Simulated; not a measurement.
Nudged elastic band run: C₅H₉Cl

input.yaml

```yaml
crystal:
  periodic: [false, false, false]
  atoms:
    - { symbol: C, position_ang: [-1.918898, 0.31723, 1.312722] }
    - { symbol: C, position_ang: [-1.364491, 0.265226, 0.096029] }
    - { symbol: C, position_ang: [-0.370446, -0.815712, -0.331857] }
    - { symbol: Cl, position_ang: [-1.199565, -1.915399, -1.609302] }
    - { symbol: C, position_ang: [0.948118, -0.24734, -0.954534] }
    - { symbol: C, position_ang: [1.77252, 0.557764, 0.09265] }
    - { symbol: H, position_ang: [-2.625365, 1.109103, 1.590898] }
    - { symbol: H, position_ang: [-1.690671, -0.426817, 2.086649] }
    - { symbol: H, position_ang: [-1.607492, 1.015599, -0.670454] }
    - { symbol: H, position_ang: [-0.140852, -1.48864, 0.517512] }
    - { symbol: H, position_ang: [0.689229, 0.39899, -1.810698] }
    - { symbol: H, position_ang: [1.547903, -1.091248, -1.336524] }
    - { symbol: H, position_ang: [2.058221, -0.083888, 0.940238] }
    - { symbol: H, position_ang: [2.690441, 0.947199, -0.373298] }
    - { symbol: H, position_ang: [1.189448, 1.407233, 0.479469] }
basis:
  gaussian: { orbitals: STO-3G }
hamiltonian:
  xc: b3lyp
neb:
  order_check: false
  images: 7
  f_tol: 0.03
  max_iterations: 60
  final_atoms:
    - { symbol: C, position_ang: [-1.94927503, 0.43205701, 1.23790399] }
    - { symbol: C, position_ang: [-1.35568998, 0.31389221, 0.04421849] }
    - { symbol: C, position_ang: [-0.38619012, -0.8157527, -0.30708335] }
    - { symbol: Cl, position_ang: [-1.21437574, -1.94286009, -1.56120511] }
    - { symbol: C, position_ang: [0.96756114, -0.31760651, -0.91417858] }
    - { symbol: C, position_ang: [1.78895674, 0.50389894, 0.12258993] }
    - { symbol: H, position_ang: [-2.63738157, 1.25713707, 1.46000099] }
    - { symbol: H, position_ang: [-1.77418859, -0.28850359, 2.04700369] }
    - { symbol: H, position_ang: [-1.54700059, 1.04073293, -0.75870583] }
    - { symbol: H, position_ang: [-0.2035741, -1.45799512, 0.57678736] }
    - { symbol: H, position_ang: [0.75479126, 0.29981905, -1.80371138] }
    - { symbol: H, position_ang: [1.5491422, -1.19590707, -1.24303699] }
    - { symbol: H, position_ang: [2.73313061, 0.84166434, -0.33121433] }
    - { symbol: H, position_ang: [1.22489997, 1.38852091, 0.45523487] }
    - { symbol: H, position_ang: [2.0272938, -0.10979738, 1.00489624] }
  initial_path:
    images:
      - { positions_ang: [[-1.918898, 0.31723, 1.312722], [-1.364491, 0.265226, 0.096029], [-0.370446, -0.815712, -0.331857], [-1.199565, -1.915399, -1.609302], [0.948118, -0.24734, -0.954534], [1.77252, 0.557764, 0.09265], [-2.625365, 1.109103, 1.590898], [-1.690671, -0.426817, 2.086649], [-1.607492, 1.015599, -0.670454], [-0.140852, -1.48864, 0.517512], [0.689229, 0.39899, -1.810698], [1.547903, -1.091248, -1.336524], [2.058221, -0.083888, 0.940238], [2.690441, 0.947199, -0.373298], [1.189448, 1.407233, 0.479469]] }
      - { positions_ang: [[-1.89996162, 0.34544909, 1.29322165], [-1.36547247, 0.2671074, 0.07235546], [-0.38762626, -0.81961032, -0.33830254], [-1.17874985, -1.90109977, -1.60242037], [0.94484909, -0.26829016, -0.94182376], [1.76198002, 0.53872844, 0.10522104], [-2.6073199, 1.15605518, 1.54346877], [-1.67139016, -0.35855523, 2.07841552], [-1.61550706, 1.00413422, -0.69370727], [-0.1626406, -1.48576036, 0.52514633], [0.7080198, 0.37645379, -1.79563513], [1.55156905, -1.11021651, -1.30066428], [2.23736066, 0.01222354, 0.70907462], [2.39817531, 1.09026727, -0.27074866], [1.264814, 1.10241342, 0.64589861]] }
      - { positions_ang: [[-1.88102525, 0.37366819, 1.27372131], [-1.36645394, 0.26898879, 0.04868192], [-0.40480652, -0.82350864, -0.34474808], [-1.1579347, -1.88680055, -1.59553875], [0.94158019, -0.28924033, -0.92911353], [1.75144003, 0.51969289, 0.11779208], [-2.58927481, 1.20300735, 1.49603955], [-1.65210933, -0.29029347, 2.07018205], [-1.62352211, 0.99266945, -0.71696053], [-0.1844292, -1.48288072, 0.53278066], [0.72681061, 0.35391758, -1.78057225], [1.5552351, -1.12918501, -1.26480456], [2.41650032, 0.10833508, 0.47791123], [2.10590962, 1.23333554, -0.16819932], [1.34017999, 0.79759385, 0.81232822]] }
      - { positions_ang: [[-1.86208887, 0.40188728, 1.25422096], [-1.36743541, 0.27087019, 0.02500838], [-0.42198678, -0.82740697, -0.35119362], [-1.13711955, -1.87250132, -1.58865712], [0.93831128, -0.31019049, -0.91640329], [1.74090005, 0.50065733, 0.13036311], [-2.57122971, 1.24995953, 1.44861032], [-1.63282849, -0.2220317, 2.06194857], [-1.63153717, 0.98120467, -0.7402138], [-0.2062178, -1.48000107, 0.54041499], [0.74560141, 0.33138137, -1.76550938], [1.55890115, -1.14815352, -1.22894484], [2.59563998, 0.20444662, 0.24674785], [1.81364393, 1.37640382, -0.06564998], [1.41554599, 0.49277427, 0.97875783]] }
      - { positions_ang: [[-1.8431525, 0.43010638, 1.23472061], [-1.36841688, 0.27275159, 0.00133484], [-0.43916705, -0.83130529, -0.35763916], [-1.1163044, -1.85820209, -1.58177549], [0.93504238, -0.33114066, -0.90369306], [1.73036006, 0.48162177, 0.14293415], [-2.55318461, 1.29691171, 1.4011811], [-1.61354766, -0.15376994, 2.0537151], [-1.63955222, 0.96973989, -0.76346707], [-0.2280064, -1.47712143, 0.54804933], [0.76439221, 0.30884516, -1.75044651], [1.56256721, -1.16712203, -1.19308512], [2.77477965, 0.30055816, 0.01558447], [1.52137823, 1.51947209, 0.03689936], [1.49091198, 0.18795469, 1.14518745]] }
      - { positions_ang: [[-1.86968313, 0.43059404, 1.23551646], [-1.36523515, 0.28303674, 0.01205576], [-0.42592281, -0.82741714, -0.34500021], [-1.14082224, -1.87936659, -1.5766329], [0.94317207, -0.32775712, -0.90631444], [1.74500923, 0.48719106, 0.1378481], [-2.57423385, 1.28696805, 1.41588607], [-1.65370789, -0.18745335, 2.05203725], [-1.61641432, 0.98748815, -0.76227676], [-0.22189832, -1.47233985, 0.55523384], [0.76199198, 0.30658863, -1.76376273], [1.55921095, -1.17431829, -1.20557309], [2.76436739, 0.4358347, -0.07111523], [1.44725867, 1.4867343, 0.14148324], [1.62500743, 0.11351667, 1.11011464]] }
      - { positions_ang: [[-1.89621377, 0.4310817, 1.2363123], [-1.36205343, 0.2933219, 0.02277667], [-0.41267858, -0.823529, -0.33236125], [-1.16534007, -1.90053109, -1.5714903], [0.95130176, -0.32437358, -0.90893582], [1.7596584, 0.49276035, 0.13276204], [-2.59528309, 1.27702439, 1.43059104], [-1.69386812, -0.22113676, 2.05035939], [-1.59327641, 1.00523641, -0.76108645], [-0.21579025, -1.46755828, 0.56241835], [0.75959174, 0.3043321, -1.77707894], [1.5558547, -1.18151455, -1.21806105], [2.75395513, 0.57111125, -0.15781493], [1.3731391, 1.4539965, 0.24606711], [1.75910289, 0.03907866, 1.07504184]] }
      - { positions_ang: [[-1.9227444, 0.43156935, 1.23710815], [-1.3588717, 0.30360705, 0.03349758], [-0.39943435, -0.81964085, -0.3197223], [-1.1898579, -1.92169559, -1.56634771], [0.95943145, -0.32099004, -0.9115572], [1.77430757, 0.49832965, 0.12767599], [-2.61633233, 1.26708073, 1.44529602], [-1.73402835, -0.25482018, 2.04868154], [-1.5701385, 1.02298467, -0.75989614], [-0.20968217, -1.4627767, 0.56960286], [0.7571915, 0.30207558, -1.79039516], [1.55249845, -1.18871081, -1.23054902], [2.74354287, 0.70638779, -0.24451463], [1.29901954, 1.42125871, 0.35065099], [1.89319834, -0.03535936, 1.03996904]] }
      - { positions_ang: [[-1.94927503, 0.43205701, 1.23790399], [-1.35568998, 0.31389221, 0.04421849], [-0.38619012, -0.8157527, -0.30708335], [-1.21437574, -1.94286009, -1.56120511], [0.96756114, -0.31760651, -0.91417858], [1.78895674, 0.50389894, 0.12258993], [-2.63738157, 1.25713707, 1.46000099], [-1.77418859, -0.28850359, 2.04700369], [-1.54700059, 1.04073293, -0.75870583], [-0.2035741, -1.45799512, 0.57678736], [0.75479126, 0.29981905, -1.80371138], [1.5491422, -1.19590707, -1.24303699], [2.73313061, 0.84166434, -0.33121433], [1.22489997, 1.38852091, 0.45523487], [2.0272938, -0.10979738, 1.00489624]] }
```

Command:

```bash
$ dft run input.yaml --threads 1 --pin off --max-ram 2048MiB --backend cpu --events-out ev --progress --plain --runs-dir out
```

Output, in part (warnings, iteration lines, the closing report on the highest movable image, with atoms numbered from 0):

```
NEB end point (image 0): max|allowed force component| = 1.454e-2 eV/Å (the criterion of neb.relax_end_points is 1.000e-2)
NEB end point (image 8): max|allowed force component| = 7.647e-3 eV/Å (the criterion of neb.relax_end_points is 1.000e-2)
NEB iter   1: max|band force component| = 1.773e1 eV/Å  barrier→ = 6.2794 eV  barrier← = 6.2794 eV  Δτ_max = 0.1998 Å  (191 SCF iters)
NEB iter   2: max|band force component| = 2.258e0 eV/Å  barrier→ = 0.4869 eV  barrier← = 0.4869 eV  Δτ_max = 0.1984 Å  (178 SCF iters)
NEB iter   3: max|band force component| = 1.293e0 eV/Å  barrier→ = 0.2600 eV  barrier← = 0.2600 eV  Δτ_max = 0.1972 Å  (174 SCF iters)
NEB iter   4: max|band force component| = 9.025e-1 eV/Å  barrier→ = 0.1667 eV  barrier← = 0.1667 eV  Δτ_max = 0.1048 Å  (169 SCF iters)
NEB iter   5: max|band force component| = 2.410e-1 eV/Å  barrier→ = 0.1184 eV  barrier← = 0.1184 eV  CI = image 4  Δτ_max = 0.0172 Å  (165 SCF iters)
NEB iter   6: max|band force component| = 7.173e-2 eV/Å  barrier→ = 0.1142 eV  barrier← = 0.1142 eV  CI = image 4  Δτ_max = 0.0161 Å  (156 SCF iters)
NEB iter   7: max|band force component| = 3.434e-2 eV/Å  barrier→ = 0.1139 eV  barrier← = 0.1139 eV  CI = image 4  Δτ_max = 0.0122 Å  (151 SCF iters)
NEB iter   8: max|band force component| = 1.251e-2 eV/Å  barrier→ = 0.1138 eV  barrier← = 0.1138 eV  CI = image 4  Δτ_max = 0.0000 Å  (302 SCF iters)
Total energy: -17653.52747774 eV, -648.7551688163 hartree
Atom 0 at    -1.925554     0.390017     1.270103 Å, force    -0.004908    -0.000331    -0.002274 eV/Å
Atom 1 at    -1.362485     0.289698     0.060195 Å, force     0.000381    -0.001590     0.000642 eV/Å
Atom 2 at    -0.386535    -0.823417    -0.324825 Å, force    -0.003045     0.000179     0.000109 eV/Å
Atom 3 at    -1.212807    -1.926572    -1.600500 Å, force     0.000304     0.000885     0.003768 eV/Å
Atom 4 at     0.959309    -0.298471    -0.928950 Å, force     0.000202    -0.001522     0.000488 eV/Å
Atom 5 at     1.782035     0.535113     0.115578 Å, force    -0.004224    -0.006044    -0.006613 eV/Å
Atom 6 at    -2.616409     1.205061     1.519132 Å, force     0.003576    -0.000522    -0.002455 eV/Å
Atom 7 at    -1.720850    -0.336337     2.066894 Å, force    -0.001394    -0.003223     0.003956 eV/Å
Atom 8 at    -1.580276     1.023123    -0.729739 Å, force    -0.000425     0.002798    -0.000567 eV/Å
Atom 9 at    -0.192402    -1.484946     0.542271 Å, force     0.003463     0.004074    -0.000310 eV/Å
Atom 10 at     0.727983     0.314008    -1.816266 Å, force     0.000985     0.003267    -0.000752 eV/Å
Atom 11 at     1.543452    -1.168955    -1.271250 Å, force     0.001769    -0.000077    -0.000124 eV/Å
Atom 12 at     2.766032     0.076226     0.290556 Å, force     0.000853     0.001168     0.001432 eV/Å
Atom 13 at     1.941145     1.562206    -0.243736 Å, force     0.001132     0.000085     0.001408 eV/Å
Atom 14 at     1.255463     0.592547     1.080037 Å, force     0.001329     0.000854     0.001292 eV/Å
Dipole moment:     0.249190     0.341869     0.344793 e Å
```

The run converged. A vibrational analysis at the climbing image gives one clearly imaginary mode, 220i cm⁻¹: a first-order saddle point. Limits of this set-up: minimal basis.

Final band (atoms are numbered from 1 in the order of the input):

```
image  path coordinate (Å)  energy (eV)  dihedral C3–C5–C6–H15 (°)
    0                 0.00        0.000                        -60
    1                 0.46        0.013                        -48
    2                 0.92        0.051                        -32
    3                 1.37        0.095                        -16
    4                 1.83        0.114                          0
    5                 2.30        0.094                         17
    6                 2.77        0.050                         33
    7                 3.24        0.012                         49
    8                 3.71        0.000                         60
```

Time of the run: 2.1 min on 1 thread of Intel(R) Xeon(R) 6975P-C (Granite Rapids), with other jobs on the host, peak memory 0.13 GiB.
